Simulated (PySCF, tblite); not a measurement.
# C₃H₆O: protonation, NMR shifts, part 2 of 2

tblite 0.8.0 and PySCF 2.14.0. Atoms count from 0.

## (13) Single point (C₃H₇O+): wB97X-D3(BJ)/def2-TZVP in diethylether

Geometry: PBE0-D3(BJ)/def2-SVP.

What the job is given:

```
{"job": {"kind": "sp", "xc": "wB97X", "basis": "def2-TZVP", "d3": "d3bj", "grid": 2, "solvent": "diethylether"}, "charge": 1, "multiplicity": 1}
C     -1.008812     0.506762     0.090215
C      0.045271    -0.561959    -0.121789
C      1.405241    -0.220171     0.253021
O      1.761803     0.892968     0.714004
H     -1.983865     0.139486    -0.256100
H     -0.799190     1.419850    -0.490784
H     -1.130911     0.761979     1.155193
H     -0.170975    -1.517172     0.404511
H      0.123425    -0.909010    -1.176387
H      2.234694    -0.937446     0.148547
H      1.021637     1.532260     0.809415
```

Output:

```text
final grid: 82440 points
cycle   1  E = -193.6914431180  dE = -5.067e-04  |g| = 1.456e-02  |ddm| = 1.329e-01
cycle   2  E = -193.6914729504  dE = -2.983e-05  |g| = 1.291e-02  |ddm| = 3.081e-02
cycle   3  E = -193.6915020844  dE = -2.913e-05  |g| = 2.558e-03  |ddm| = 7.215e-03
cycle   4  E = -193.6915037741  dE = -1.690e-06  |g| = 7.692e-04  |ddm| = 4.395e-03
cycle   5  E = -193.6915040213  dE = -2.472e-07  |g| = 1.589e-04  |ddm| = 2.172e-03
cycle   6  E = -193.6915040305  dE = -9.138e-09  |g| = 3.081e-05  |ddm| = 3.169e-04
converged SCF energy = -193.6915040305
```

Run time: 4 s. Hardware: 1 thread of Arm Neoverse V2, shared host; peak memory 0.65 GiB.

## (14) Single point (C₃H₆O): wB97X-D3(BJ)/def2-TZVP in tetrahydrofuran

Geometry: PBE0-D3(BJ)/def2-SVP.

What the job is given:

```
{"job": {"kind": "sp", "xc": "wB97X", "basis": "def2-TZVP", "d3": "d3bj", "grid": 2, "solvent": "tetrahydrofuran"}, "charge": 0, "multiplicity": 1}
C     -1.057338     0.519398    -0.074847
C      0.009524    -0.551448    -0.173471
C      1.373430    -0.100382     0.266114
O      1.637405     1.007576     0.649285
H     -2.029332     0.144450    -0.426338
H     -0.787228     1.399217    -0.676816
H     -1.174497     0.863580     0.963153
H     -0.242066    -1.448097     0.423592
H      0.120605    -0.933807    -1.205980
H      2.169388    -0.890920     0.212192
```

Output:

```text
final grid: 77064 points
cycle   1  E = -193.3030011469  dE = -7.499e-04  |g| = 3.367e-02  |ddm| = 1.708e-01
cycle   2  E = -193.3029612885  dE =  3.986e-05  |g| = 4.071e-02  |ddm| = 5.074e-02
cycle   3  E = -193.3032357149  dE = -2.744e-04  |g| = 3.055e-03  |ddm| = 2.694e-02
cycle   4  E = -193.3032413067  dE = -5.592e-06  |g| = 8.447e-04  |ddm| = 1.145e-02
cycle   5  E = -193.3032416225  dE = -3.158e-07  |g| = 2.808e-04  |ddm| = 2.800e-03
cycle   6  E = -193.3032416510  dE = -2.848e-08  |g| = 6.803e-05  |ddm| = 9.209e-04
cycle   7  E = -193.3032416539  dE = -2.850e-09  |g| = 1.514e-05  |ddm| = 4.981e-04
converged SCF energy = -193.3032416539
```

It took 3.8 s on 1 thread of Arm Neoverse V2, shared host; peak memory 0.62 GiB.

## (15) Single point (C3H7O+): wB97X-D3(BJ)/def2-TZVP in tetrahydrofuran

Geometry: PBE0-D3(BJ)/def2-SVP.

What the job is given:

```
{"job": {"kind": "sp", "xc": "wB97X", "basis": "def2-TZVP", "d3": "d3bj", "grid": 2, "solvent": "tetrahydrofuran"}, "charge": 1, "multiplicity": 1}
C     -1.008812     0.506762     0.090215
C      0.045271    -0.561959    -0.121789
C      1.405241    -0.220171     0.253021
O      1.761803     0.892968     0.714004
H     -1.983865     0.139486    -0.256100
H     -0.799190     1.419850    -0.490784
H     -1.130911     0.761979     1.155193
H     -0.170975    -1.517172     0.404511
H      0.123425    -0.909010    -1.176387
H      2.234694    -0.937446     0.148547
H      1.021637     1.532260     0.809415
```

Output:

```text
final grid: 82440 points
cycle   1  E = -193.7023703176  dE = -7.209e-04  |g| = 1.715e-02  |ddm| = 1.560e-01
cycle   2  E = -193.7024155509  dE = -4.523e-05  |g| = 1.503e-02  |ddm| = 3.771e-02
cycle   3  E = -193.7024551907  dE = -3.964e-05  |g| = 3.090e-03  |ddm| = 8.572e-03
cycle   4  E = -193.7024578206  dE = -2.630e-06  |g| = 9.460e-04  |ddm| = 5.648e-03
cycle   5  E = -193.7024582023  dE = -3.817e-07  |g| = 1.933e-04  |ddm| = 2.709e-03
cycle   6  E = -193.7024582161  dE = -1.380e-08  |g| = 3.796e-05  |ddm| = 3.995e-04
cycle   7  E = -193.7024582171  dE = -9.742e-10  |g| = 1.441e-05  |ddm| = 1.645e-04
converged SCF energy = -193.7024582171
```

Wall time 4.4 s (1 thread of Arm Neoverse V2, shared host); peak memory 0.65 GiB.

## (16) Protonation: wB97X-D3(BJ)/def2-TZVP

This step combines the energies above: geometries from PBE0-D3(BJ)/def2-SVP, zero-point and thermal terms from PBE0-D3(BJ)/def2-SVP.

What the job is given:

```
{"job": {"kind": "pa", "geom": {"xc": "PBE0", "basis": "def2-SVP", "d3": "d3bj", "grid": 1}, "hess": 1, "level": {"xc": "wB97X", "basis": "def2-TZVP", "d3": "d3bj", "solvents": ["diethylether", "tetrahydrofuran"]}}, "charge": 0, "multiplicity": 1}
C     -1.057338     0.519398    -0.074847
C      0.009524    -0.551448    -0.173471
C      1.373430    -0.100382     0.266114
O      1.637405     1.007576     0.649285
H     -2.029332     0.144450    -0.426338
H     -0.787228     1.399217    -0.676816
H     -1.174497     0.863580     0.963153
H     -0.242066    -1.448097     0.423592
H      0.120605    -0.933807    -1.205980
H      2.169388    -0.890920     0.212192
```

Output (the driver's rows laid out field by field):

```text
protonation site by site, wB97X-D3(BJ)/def2-TZVP // PBE0-D3(BJ)/def2-SVP

row 1
  formula                 C3H7O
  charge                  1
  multiplicity            1
  smiles                  CCC=[OH+]
  kept                    yes
  pieces                  1
  point_group             C1
  atom                    3
  element                 O
  electronic              826.04
  enthalpy                798.56
  free_energy             766.96
  solution                diethylether 963.14, tetrahydrofuran 989.06
  share_gas               1.0
  share_solution          diethylether 1.0, tetrahydrofuran 1.0
```

Wall time 3 min (1 thread of Arm Neoverse V2, shared host); peak memory 0.65 GiB.

Energy given off on adding a proton (kJ/mol, gas phase, 298 K for the thermal columns):

```csv
site,product,electronic,enthalpy,free energy
O3,CCC=[OH+],826.0,798.6,767.0
```

Free energies in a continuum (kJ/mol, same sign; the bare proton is left unsolvated, so these are no solution acidities or basicities): diethylether: O3 963.1; tetrahydrofuran: O3 989.1.

## (17) NMR shifts: GIAO PBE0/pcSseg-1

The job, as its differences from that of step 16:

```diff
@@ -1,2 +1,2 @@
-{"job": {"kind": "pa", "geom": {"xc": "PBE0", "basis": "def2-SVP", "d3": "d3bj", "grid": 1}, "hess": 1, "level": {"xc": "wB97X", "basis": "def2-TZVP", "d3": "d3bj", "solvents": ["diethylether", "tetrahydrofuran"]}}, "charge": 0, "multiplicity": 1}
+{"job": {"kind": "nmr", "xc": "PBE0", "basis": "pcSseg-1", "pop": false}, "charge": 0, "multiplicity": 1}
 C     -1.057338     0.519398    -0.074847
```

Level: GIAO PBE0/pcSseg-1 NMR shielding, non-relativistic, gas phase.

Output:

```text
coarse grid: 8064 points
cycle   1  E = -192.7453201626  dE =  3.869e-01  |g| = 7.568e-01  |ddm| = 2.599e+00
cycle   2  E = -192.3609247267  dE =  3.844e-01  |g| = 1.590e+00  |ddm| = 2.271e+00
cycle   3  E = -192.8595000691  dE = -4.986e-01  |g| = 1.189e-01  |ddm| = 1.778e+00
cycle   4  E = -192.8622660973  dE = -2.766e-03  |g| = 5.995e-02  |ddm| = 1.304e-01
cycle   5  E = -192.8631030008  dE = -8.369e-04  |g| = 7.912e-03  |ddm| = 4.784e-02
cycle   6  E = -192.8631154967  dE = -1.250e-05  |g| = 2.373e-03  |ddm| = 6.248e-03
cycle   7  E = -192.8631166026  dE = -1.106e-06  |g| = 7.437e-04  |ddm| = 3.197e-03
final grid: 77064 points
cycle   8  E = -192.8972458406  dE = -5.486e-06  |g| = 1.121e-02  |ddm| = 1.688e-02
cycle   9  E = -192.8971838060  dE =  6.203e-05  |g| = 2.136e-02  |ddm| = 2.228e-02
cycle  10  E = -192.8972700632  dE = -8.626e-05  |g| = 1.924e-03  |ddm| = 1.566e-02
cycle  11  E = -192.8972708881  dE = -8.249e-07  |g| = 1.106e-04  |ddm| = 1.472e-03
cycle  12  E = -192.8972708905  dE = -2.430e-09  |g| = 4.765e-05  |ddm| = 1.835e-04
cycle  13  E = -192.8972708911  dE = -5.251e-10  |g| = 9.916e-06  |ddm| = 4.638e-05
converged SCF energy = -192.8972708911

GIAO shielding tensors (ppm)
atom      isotropic    diamagn.    paramagn.     s11        s22        s33       span
  0 C      177.360     246.741     -69.381    173.819    176.457    181.804      7.985
  1 C      142.476     252.823    -110.346    112.093    138.990    176.346     64.253
  2 C      -19.712     247.466    -267.178   -120.961    -31.724     93.548    214.509
  3 O     -360.294     400.485    -760.780   -999.229   -462.903    381.249   1380.478
  4 H       30.496      29.032       1.464     26.139     28.405     36.946     10.807
  5 H       30.067      29.706       0.361     26.378     27.611     36.213      9.835
  6 H       30.150      29.697       0.453     26.509     27.586     36.356      9.848
  7 H       28.958      30.618      -1.659     25.580     27.973     33.321      7.741
  8 H       28.988      30.577      -1.589     25.645     27.966     33.354      7.708
  9 H       21.390      27.278      -5.888     19.618     19.733     24.819      5.202
```

Wall time 3.2 s (1 thread of Arm Neoverse V2, shared host).

Shifts follow as δ = σ(reference) − σ, with reference shieldings (ppm) from runs at the same level and on the same kind of geometry: 1H TMS 31.27, 13C TMS 184.4, 17O H2O 334.6. The references are single molecules in the gas phase, so shifts against H2O, NH3, PH3, H3PO4 or CFCl3 are not on the usual liquid scales and can be off by tens of ppm. Atoms listed in one row are averaged.

```csv
atoms,environment,σ (ppm),δ (ppm),δ scaled to CDCl3
C2,aldehyde carbonyl carbon,-19.7,204.1,197.7
C1,sp3 CH2 α to a carbonyl,142.5,41.9,40.2
C0,methyl carbon,177.4,7.0,6.3
H9,hydrogen on an aldehyde carbonyl carbon,21.39,9.88,9.58
"H7, H8",hydrogen on an sp3 CH2 α to a carbonyl,28.97,2.29,2.39
"H4, H5, H6",hydrogen on a methyl carbon,30.24,1.03,1.19
O3,aldehyde oxygen,-360.3,694.9,–
```

The scaled column applies a straight-line fit of computed shieldings to shifts measured in CDCl3 (root-mean-square error 0.21 ppm for H, 2.0 ppm for C).

## (18) NMR shifts (C₃H₇O+): GIAO PBE0/pcSseg-1

What the job is given:

```
{"job": {"kind": "nmr", "xc": "PBE0", "basis": "pcSseg-1", "pop": false}, "charge": 1, "multiplicity": 1}
C     -1.008812     0.506762     0.090215
C      0.045271    -0.561959    -0.121789
C      1.405241    -0.220171     0.253021
O      1.761803     0.892968     0.714004
H     -1.983865     0.139486    -0.256100
H     -0.799190     1.419850    -0.490784
H     -1.130911     0.761979     1.155193
H     -0.170975    -1.517172     0.404511
H      0.123425    -0.909010    -1.176387
H      2.234694    -0.937446     0.148547
H      1.021637     1.532260     0.809415
```

Level: GIAO PBE0/pcSseg-1 NMR shielding, non-relativistic, gas phase.

Output:

```text
coarse grid: 8688 points
cycle   1  E = -193.1133555249  dE =  7.307e-01  |g| = 5.329e-01  |ddm| = 2.674e+00
cycle   2  E = -193.0380187654  dE =  7.534e-02  |g| = 8.468e-01  |ddm| = 7.899e-01
cycle   3  E = -193.1710324473  dE = -1.330e-01  |g| = 1.110e-01  |ddm| = 4.677e-01
cycle   4  E = -193.1732680779  dE = -2.236e-03  |g| = 4.065e-02  |ddm| = 9.939e-02
cycle   5  E = -193.1736317364  dE = -3.637e-04  |g| = 5.623e-03  |ddm| = 3.159e-02
cycle   6  E = -193.1736384435  dE = -6.707e-06  |g| = 1.076e-03  |ddm| = 4.829e-03
final grid: 82440 points
cycle   7  E = -193.2061413568  dE = -1.374e-05  |g| = 9.714e-03  |ddm| = 1.758e-02
cycle   8  E = -193.2061129468  dE =  2.841e-05  |g| = 1.566e-02  |ddm| = 1.473e-02
cycle   9  E = -193.2061606707  dE = -4.772e-05  |g| = 1.624e-03  |ddm| = 9.071e-03
cycle  10  E = -193.2061612069  dE = -5.363e-07  |g| = 1.066e-04  |ddm| = 9.700e-04
cycle  11  E = -193.2061612088  dE = -1.854e-09  |g| = 6.187e-05  |ddm| = 1.294e-04
cycle  12  E = -193.2061612097  dE = -8.991e-10  |g| = 9.627e-06  |ddm| = 4.675e-05
converged SCF energy = -193.2061612097

GIAO shielding tensors (ppm)
atom      isotropic    diamagn.    paramagn.     s11        s22        s33       span
  0 C      184.804     250.266     -65.462    173.507    189.744    191.161     17.653
  1 C      139.003     254.808    -115.806     97.436    152.475    167.098     69.662
  2 C      -61.692     254.988    -316.680   -229.662    -69.443    114.029    343.691
  3 O      -26.887     386.072    -412.959   -328.383    -61.732    309.453    637.836
  4 H       28.779      27.848       0.931     23.767     26.103     36.468     12.702
  5 H       29.900      30.198      -0.298     25.762     27.203     36.735     10.973
  6 H       29.886      29.861       0.024     25.778     26.961     36.919     11.141
  7 H       27.123      28.683      -1.560     23.101     25.594     32.672      9.571
  8 H       27.186      28.894      -1.707     23.160     25.607     32.792      9.632
  9 H       21.462      26.340      -4.878     18.269     20.165     25.951      7.682
 10 H       19.214      30.584     -11.370     16.006     18.160     23.476      7.470
```

It took 3.6 s on 1 thread of Arm Neoverse V2, shared host.

The references, computed at this level on geometries of the same kind, shield at (ppm): 1H TMS 31.27, 13C TMS 184.4, 17O H2O 334.6. Their shielding less the atom's gives the shift. The references are single molecules in the gas phase, so shifts against H2O, NH3, PH3, H3PO4 or CFCl3 are not on the usual liquid scales and can be off by tens of ppm. Atoms listed in one row are averaged.

```csv
atoms,environment,σ (ppm),δ (ppm)
C2,aldehyde carbonyl carbon,-61.7,246.1
C1,sp3 CH2 α to a carbonyl,139.0,45.4
C0,methyl carbon,184.8,-0.4
H10,hydrogen on an oxygen bonded to C,19.21,12.05
H9,hydrogen on an aldehyde carbonyl carbon,21.46,9.81
"H7, H8",hydrogen on an sp3 CH2 α to a carbonyl,27.15,4.11
"H4, H5, H6",hydrogen on a methyl carbon,29.52,1.75
O3,"oxygen bonded to C, H",-26.9,361.4
```

## (19) Spectra of the species

What the job is given:

```
{"job": {"kind": "pa", "geom": {"xc": "PBE0", "basis": "def2-SVP", "d3": "d3bj", "grid": 1}, "hess": 1, "level": {"xc": "wB97X", "basis": "def2-TZVP", "d3": "d3bj", "solvents": ["diethylether", "tetrahydrofuran"]}, "spectra": true}, "charge": 0, "multiplicity": 1}
C     -1.057338     0.519398    -0.074847
C      0.009524    -0.551448    -0.173471
C      1.373430    -0.100382     0.266114
O      1.637405     1.007576     0.649285
H     -2.029332     0.144450    -0.426338
H     -0.787228     1.399217    -0.676816
H     -1.174497     0.863580     0.963153
H     -0.242066    -1.448097     0.423592
H      0.120605    -0.933807    -1.205980
H      2.169388    -0.890920     0.212192
```

Output:

```text
nmr CCC=O +0: GIAO PBE0/pcSseg-1 NMR shielding, non-relativistic, gas phase
nmr CCC=[OH+] +1: GIAO PBE0/pcSseg-1 NMR shielding, non-relativistic, gas phase
```

Run time: 6.9 s. Hardware: 1 thread of Arm Neoverse V2, shared host.

This step only lists the spectra that were run on the species above.

## (20) Results

This closing draws on all 2 parts.

| quantity | value |
| --- | --- |
| strongest single infrared mode (GFN2-xTB) | 1797 cm⁻¹, 289 km/mol |
| zero-point energy (GFN2-xTB) | 51.8 kcal/mol |
| rotational constants (main isotopes) | 16.80, 5.91, 4.62 GHz |
| surface potential, least and greatest | -1.63 V and 1.07 V |
| proton affinity (−ΔH), O3 (wB97X-D3(BJ)/def2-TZVP) | 798.6 kJ/mol |
| 13C shifts against TMS (PBE0/pcSseg-1) | 204.1, 41.9, 7.0 ppm |
| 1H shifts against TMS (PBE0/pcSseg-1, means over atoms taken as alike) | 9.88, 2.29, 1.03 ppm |
| 17O shifts against H2O (PBE0/pcSseg-1) | 694.9 ppm |

All 24 modes are real, so the xTB geometry is a minimum. The strongest single mode, at 1797 cm⁻¹, moves mainly C2 and O3. GFN2-xTB is a fitted tight-binding method: band positions and strengths are rough. Its intensities can rank the bands wrongly. Over 2 steps the energy fell by 0.028 eV; of the close pairs, C2–H9 changed most, 1.110 to 1.123 Å (PBE0/def2-SVP). The proton affinity (−ΔH) at O3 is 798.6 kJ/mol at wB97X-D3(BJ)/def2-TZVP; zero-point and thermal terms move it by -27.4 kJ/mol from the electronic value. The most deshielded carbon is C2 (aldehyde carbonyl carbon), at 204.1 ppm: low-lying n→π* states of the double bond to the heteroatom give a large paramagnetic term (-267 ppm). The most deshielded hydrogen is H9 (hydrogen on an aldehyde carbonyl carbon), at 9.88 ppm: the formyl region, downfield of aromatic protons. At PBE0/pcSseg-1: Shielding is most anisotropic at O3 (span 1380 ppm, paramagnetic term -761 ppm).
